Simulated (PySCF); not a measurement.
C4H3ClO.
Bonds: C1–C2, C2–C3 (triple), C3–C4, C4–O5 (double), C4–Cl6. Hydrogens: H7, H8, H9 on C1.

The same species was optimised twice, with GFN2-xTB and with PBE0-D3(BJ)/def2-SVP (PySCF), and the same property calculations (PySCF, gas phase) were run on both structures.

| coordinate | GFN2-xTB | PBE0-D3(BJ)/def2-SVP | change |
| --- | --- | --- | --- |
| C3–C4 (Å) | 1.411 | 1.432 | +0.021 |
| C1–C2 (Å) | 1.436 | 1.447 | +0.011 |
| C2≡C3 (Å) | 1.206 | 1.214 | +0.008 |
| C4–Cl6 (Å) | 1.789 | 1.782 | -0.007 |
| C4=O5 (Å) | 1.185 | 1.187 | +0.002 |
| C3–C4–O5 (°) | 129.8 | 127.2 | -2.6 |
| C3–C4–Cl6 (°) | 109.6 | 111.4 | +1.8 |
| O5–C4–Cl6 (°) | 120.5 | 121.4 | +0.9 |
| C1–C2–C3 (°) | 179.6 | 179.9 | +0.3 |
| C2–C3–C4 (°) | 178.9 | 179.0 | +0.1 |

Rotational constants: A = 6076, B = 1488, C = 1204 MHz (GFN2-xTB) against A = 6213, B = 1438, C = 1176 MHz (PBE0-D3(BJ)/def2-SVP).

On the GFN2-xTB structure: lowest singlet, TDDFT (eV) 4.46 [CAM-B3LYP/def2-SVPD]; lowest triplet, Tamm–Dancoff (eV) 4.09 [CAM-B3LYP/def2-SVPD]; isotropic polarisability (au) 67.4 [CAM-B3LYP/def2-SVPD]; HOMO (eV) -9.71 [CAM-B3LYP/def2-SVPD]; LUMO (eV) -1.09 [CAM-B3LYP/def2-SVPD]; dipole (D) 4.61 [CAM-B3LYP/def2-SVPD]; HOMO (eV) -8.33 [PBE0/pcSseg-1]; LUMO (eV) -2.12 [PBE0/pcSseg-1]; dipole (D) 4.68 [PBE0/pcSseg-1]; GIAO shielding of C1 (ppm) 181.7 [PBE0/pcSseg-1]; GIAO shielding of C2 (ppm) 80.6 [PBE0/pcSseg-1]; GIAO shielding of C3 (ppm) 107.0 [PBE0/pcSseg-1]; GIAO shielding of C4 (ppm) 29.4 [PBE0/pcSseg-1]; GIAO shielding of O5 (ppm) -257.4 [PBE0/pcSseg-1]; GIAO shielding of Cl6 (ppm) 400.1 [PBE0/pcSseg-1].

**Question.** What do these properties become on the PBE0-D3(BJ)/def2-SVP structure?

**Answer.** 
| property | level | on GFN2-xTB | on PBE0-D3(BJ)/def2-SVP | change |
| --- | --- | --- | --- | --- |
| lowest singlet, TDDFT (eV) | CAM-B3LYP/def2-SVPD | 4.46 | 4.44 | -0.02 |
| lowest triplet, Tamm–Dancoff (eV) | CAM-B3LYP/def2-SVPD | 4.09 | 4.06 | -0.03 |
| isotropic polarisability (au) | CAM-B3LYP/def2-SVPD | 67.4 | 68.0 | +0.6 |
| HOMO (eV) | CAM-B3LYP/def2-SVPD | -9.71 | -9.71 | 0.00 |
| LUMO (eV) | CAM-B3LYP/def2-SVPD | -1.09 | -1.08 | +0.01 |
| dipole (D) | CAM-B3LYP/def2-SVPD | 4.61 | 4.45 | -0.16 |
| energy, GFN2-xTB geometry as zero (kcal/mol) | CAM-B3LYP/def2-SVPD | 0.0 | -0.6 | -0.6 |
| HOMO (eV) | PBE0/pcSseg-1 | -8.33 | -8.33 | 0.00 |
| LUMO (eV) | PBE0/pcSseg-1 | -2.12 | -2.11 | +0.01 |
| dipole (D) | PBE0/pcSseg-1 | 4.68 | 4.52 | -0.16 |
| energy, GFN2-xTB geometry as zero (kcal/mol) | PBE0/pcSseg-1 | 0.0 | -0.3 | -0.3 |
| GIAO shielding of C1 (ppm) | PBE0/pcSseg-1 | 181.7 | 179.4 | -2.3 |
| GIAO shielding of C2 (ppm) | PBE0/pcSseg-1 | 80.6 | 84.3 | +3.7 |
| GIAO shielding of C3 (ppm) | PBE0/pcSseg-1 | 107.0 | 104.5 | -2.5 |
| GIAO shielding of C4 (ppm) | PBE0/pcSseg-1 | 29.4 | 28.5 | -0.9 |
| GIAO shielding of O5 (ppm) | PBE0/pcSseg-1 | -257.4 | -266.3 | -8.9 |
| GIAO shielding of Cl6 (ppm) | PBE0/pcSseg-1 | 400.1 | 416.0 | +15.9 |

The heavy atoms differ by 0.043 Å rms after alignment. Among bonds between heavy atoms C3–C4 changes most (+0.021 Å). Changes are differences of the printed values. Neither structure is proved a minimum here.

Wall times with 9 atoms in the input: PBE0/pcSseg-1 NMR shielding (2 runs), 12 s each; PBE0-D3(BJ)/def2-SVP geometry optimisation, 25 s; TDDFT CAM-B3LYP/def2-SVPD (2 runs), 19 s to 2.2 min each. They ran on one thread of Arm Neoverse V1 or Arm Neoverse V2. Each time covers all that its run computed. The hosts were shared, so the times are rough.
